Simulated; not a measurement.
Job for the program: R-B97M-V/def2-TZVPPD on C2H6 (SMILES CC). Files ending in .json are basis or fitting sets from the Basis Set Exchange.

Input:
```yaml
crystal:
  periodic: [false, false, false]
  atoms:
    - {symbol: C, position_ang: [0.80316508, -0.29005744, 3.42419510]}
    - {symbol: C, position_ang: [-0.59961124, 0.21313293, 3.09576374]}
    - {symbol: H, position_ang: [1.42226578, -0.35342240, 2.52784708]}
    - {symbol: H, position_ang: [0.76831973, -1.28334221, 3.87427505]}
    - {symbol: H, position_ang: [1.30455867, 0.37670174, 4.12736326]}
    - {symbol: H, position_ang: [-0.57134357, 1.21810347, 2.66177035]}
    - {symbol: H, position_ang: [-1.22687470, 0.28066300, 3.98597742]}
    - {symbol: H, position_ang: [-1.11484210, -0.46376084, 2.40622697]}
basis:
  gaussian:
    orbitals: def2-TZVPPD.json
hamiltonian:
  xc: {name: B97M-V}
scf: {lower_state_search: off}
```

The head of its log:

```
WARN dft: RAYON_NUM_THREADS=1 ignored (pool sized by the plan → 1); use --threads N
Functional definition: B97M-V
these checks for a lower state are left out or cut short: stability, starts, cluster_reference, orbital_swaps, neighbouring_geometries, increment
integrals: 0.05 GiB planned
702 factors; their error is unknown
mean field: 0.66 GiB planned
mean field evaluation 1: about -2165.1834 eV, gradient 5.7e1 eV
mean field evaluation 2: about -2157.3738 eV, gradient 7.6e1 eV
```

Question: Predict the final total energy.

Answer: -79.8565 hartree.
